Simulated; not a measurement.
# What each rung costs, and what it gives

Saddle point of C$_{4}$H$_{5}$, doublet (C₂H₃ ([CH][CH2]) + C₂H₂ (C#C) → C₄H₅ ([CH][CH][CH][CH2]); bonds formed: C1–C3), PBE0-D4/def2-TZVP structure:

C1  (0.158, 0.553, -1.483)
C2  (1.316, 0.209, -1.554)
C3  (-0.607, 0.415, 0.757)
C4  (-0.494, -0.763, 1.306)
H5  (-0.821, 0.885, -1.740)
H6  (2.329, -0.108, -1.469)
H7  (-0.992, 1.371, 1.088)
H8  (-0.046, -1.599, 0.774)
H9  (-0.843, -0.962, 2.321)
(Å)

Barriers are electronic and count from the start structure reached by relaxing down the imaginary mode. Spin–orbit coupling is left out.

Program: an electronic-structure code. Basis: as named in each row. Cores are frozen in the correlated methods; orbitals are unrestricted. B3LYP uses VWN-RPA correlation. Extrapolation: Hartree–Fock as exp(−7.88 √X), correlation as X^−2.97.

Times are rough, for one single point on 4 threads of a shared host (Arm Neoverse V2).

The estimate by CCSD(T) at an estimated basis limit (MP2 extrapolated from triple and quadruple zeta, plus CCSD(T) − MP2 in triple zeta) is 0.297 eV.

| method | basis | time (s) | barrier (eV) | method less estimate |
| --- | --- | --- | --- | --- |
| HF | STO-3G | under 1 | 0.184 | -0.113 |
| PBE-D4 | STO-3G | under 1 | -0.066 | -0.364 |
| SPW92 | def2-SVP | under 1 | -0.062 | -0.359 |
| B3LYP-D4 | 6-31G | under 1 | 0.179 | -0.118 |
| PBE-D4 | def2-SVP | under 1 | 0.084 | -0.213 |
| PBE0-D4 | def2-SVP | under 1 | 0.175 | -0.123 |
| SPW92 | def2-TZVPP | under 1 | -0.048 | -0.345 |
| PBE-D4 | def2-TZVPP | 2 | 0.098 | -0.199 |
| BLYP-D4 | def2-TZVPP | 2 | 0.122 | -0.175 |
| B3LYP-D4 | def2-TZVPP | 2 | 0.194 | -0.103 |
| PBE0-D4 | def2-TZVPP | 2 | 0.185 | -0.112 |
| BHLYP-D4 | def2-TZVPP | 3 | 0.281 | -0.016 |
| CAM-B3LYP-D4 | def2-TZVPP | 3 | 0.252 | -0.045 |
| wB97M-V | def2-SVP | 3 | 0.237 | -0.060 |
| RPA on PBE | def2-TZVPP | 3 | 0.314 | 0.017 |
| r2SCAN-D4 | def2-TZVPP | 4 | 0.160 | -0.137 |
| B2PLYP | def2-TZVPP | 4 | 0.279 | -0.019 |
| CCSD(T) | def2-SVP | 4 | 0.323 | 0.026 |
| r2SCAN0-D4 | def2-TZVPP | 4 | 0.210 | -0.087 |
| PBE-QIDH | def2-TZVPP | 5 | 0.287 | -0.010 |
| wB97X-V | def2-TZVPP | 6 | 0.247 | -0.050 |
| wB97M-V | def2-TZVPP | 6 | 0.254 | -0.043 |
| B97M-V | def2-TZVPP | 8 | 0.211 | -0.086 |
| MP2 | def2-QZVPP | 17 | 0.599 | 0.302 |
| CCSD(T) | def2-TZVPP | 110 | 0.290 | -0.008 |

All methods are single points on the PBE0-D4 structures; a negative value means that the method puts the saddle structure below the start.

T1 diagnostic: at most 0.049. ⟨S²⟩ of the unrestricted Hartree–Fock references: 0.93 to 1.22 (a pure state has 0.75). The T1 diagnostic is large here, which may signal multireference character or strong orbital relaxation, so CCSD(T) is less sure. The unrestricted reference is spin-contaminated, which hurts MP2 most.

Labels in which every atom is bracketed show which atoms are joined, not bond orders.
